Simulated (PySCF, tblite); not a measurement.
Isomers of C5H10N (doublet state). Computed values, GFN2-xTB/tblite, gas phase, harmonic and unscaled. Errors from tens to a few hundred cm⁻¹ against measured bands are possible. One conformer each. Open shells enter through the occupations alone, without spin polarisation, and single modes of such species can be off by tens of per cent.

Electronic energies: B3LYP/pcH-1 single points on the GFN2-xTB geometries (PySCF, gas phase).

```csv
SMILES,"electronic energy, lowest = 0 (kJ/mol)"
C[C@@H]1CC[CH]N1,0.0
CCN1C[CH]C1,146.1
C=N[C](C)CC,7.2
```

How do GFN2-xTB zero-point energies change the relative energies?

| SMILES | ZPE (kJ/mol) | of it from modes above 1550 cm⁻¹ | electronic (kJ/mol) | with ZPE, lowest = 0 (kJ/mol) | lowest mode (cm⁻¹) | rings |
| --- | --- | --- | --- | --- | --- | --- |
| C[C@@H]1CC[CH]N1 | 368.1 | 180.6 | 0.0 | 1.8 | 134 | 1 |
| C=N[C](C)CC | 359.1 | 189.6 | 7.2 | 0.0 | 56 | 0 |
| CCN1C[CH]C1 | 362.0 | 176.1 | 146.1 | 141.8 | 102 | 1 |

The zero-point energies span 9.0 kJ/mol, from `C=N[C](C)CC` to `C[C@@H]1CC[CH]N1`. With it `C=N[C](C)CC` becomes the lowest.

And how do the electronic energies of GFN2-xTB itself compare?

`C[C@@H]1CC[CH]N1` 0.0; `C=N[C](C)CC` 24.4; `CCN1C[CH]C1` 109.7 kJ/mol, lowest = 0. Against the energies above, taken from the same isomer `C[C@@H]1CC[CH]N1`, the largest difference is 36.4 kJ/mol.

What do entropy and thermal enthalpy add at 298.15 K and 1 bar (rigid rotor, harmonic oscillator, one conformer each)?

```
          SMILES  point group  symmetry number  S (J/(mol K))  H − H(0) (kJ/mol)  ZPE + H − H(0) − TS (kJ/mol)
C[C@@H]1CC[CH]N1           C1                1          333.0              19.67                         288.5
     C=N[C](C)CC           C1                1          366.7              23.51                         273.3
     CCN1C[CH]C1           C1                1          340.2              20.35                         281.0
```

S holds R ln(2S + 1) for the spin.

Wall time of the runs with 16 atoms in the input: PySCF (3 runs), 75 s to 1.7 min each. They ran on one thread of Arm Neoverse N1 or Intel Xeon at 2.5 GHz. The hosts were shared, so the times are rough.
